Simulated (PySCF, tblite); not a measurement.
Isomers of C3H3O2 (doublet state). Method: GFN2-xTB as coded in tblite; computed harmonic values from a numerical Hessian at the method's own geometry, unscaled. This tight-binding method is rough: wavenumbers can miss measured ones by several per cent, in bad cases by 10 to 20. One conformer each. Open shells enter through the occupations alone, without spin polarisation, and single modes of such species can be off by tens of per cent.

Electronic energies: B3LYP/pcH-1 single points on the GFN2-xTB geometries (PySCF, gas phase).

| SMILES | electronic energy, lowest = 0 (kcal/mol) |
| --- | --- |
| O=C[C]1CO1 | 22.7 |
| O=C[C@@H]1[CH]O1 | 33.0 |
| O=C1[CH]CO1 | 0.0 |
| O=C1C[CH]O1 | 1.7 |

Task: How do GFN2-xTB zero-point energies change the relative energies?

Result: 
```csv
SMILES,ZPE (kcal/mol),of it from modes above 1550 cm⁻¹,electronic (kcal/mol),"with ZPE, lowest = 0 (kcal/mol)",lowest mode (cm⁻¹),rings
O=C1[CH]CO1,32.9,15.4,0.0,0.0,226,1
O=C1C[CH]O1,33.0,15.8,1.7,1.9,248,1
O=C[C]1CO1,32.9,17.4,22.7,22.7,151,1
O=C[C@@H]1[CH]O1,32.5,15.3,33.0,32.6,130,1
```

The zero-point energies span 0.5 kcal/mol, from `O=C[C@@H]1[CH]O1` to `O=C1C[CH]O1`. The order is unchanged.

Task: And how do the electronic energies of GFN2-xTB itself compare?

Result: `O=C1[CH]CO1` 0.0; `O=C1C[CH]O1` 0.1; `O=C[C]1CO1` 15.1; `O=C[C@@H]1[CH]O1` 32.6 kcal/mol, lowest = 0. Against the energies above, taken from the same isomer `O=C1[CH]CO1`, the largest difference is 7.6 kcal/mol.

Task: What do entropy and thermal enthalpy add at 298.15 K and 1 bar (rigid rotor, harmonic oscillator, one conformer each)?

Result: 
```json
{"SMILES": "O=C1[CH]CO1", "point group": "Cs", "symmetry number": "1", "S (cal/(mol K))": "69.9", "H − H(0) (kcal/mol)": "3.42", "ZPE + H − H(0) − TS (kcal/mol)": "15.5"}
{"SMILES": "O=C1C[CH]O1", "point group": "C1", "symmetry number": "1", "S (cal/(mol K))": "69.7", "H − H(0) (kcal/mol)": "3.42", "ZPE + H − H(0) − TS (kcal/mol)": "15.6"}
{"SMILES": "O=C[C]1CO1", "point group": "Cs", "symmetry number": "1", "S (cal/(mol K))": "72.9", "H − H(0) (kcal/mol)": "3.75", "ZPE + H − H(0) − TS (kcal/mol)": "14.9"}
{"SMILES": "O=C[C@@H]1[CH]O1", "point group": "C1", "symmetry number": "1", "S (cal/(mol K))": "72.1", "H − H(0) (kcal/mol)": "3.67", "ZPE + H − H(0) − TS (kcal/mol)": "14.6"}
```

S holds R ln(2S + 1) for the spin.

Wall time of the runs with 8 atoms in the input: PySCF (4 runs), 12 to 14 s each. They ran on one thread of Arm Neoverse V1 or Arm Neoverse V2. The hosts were shared, so the times are rough.
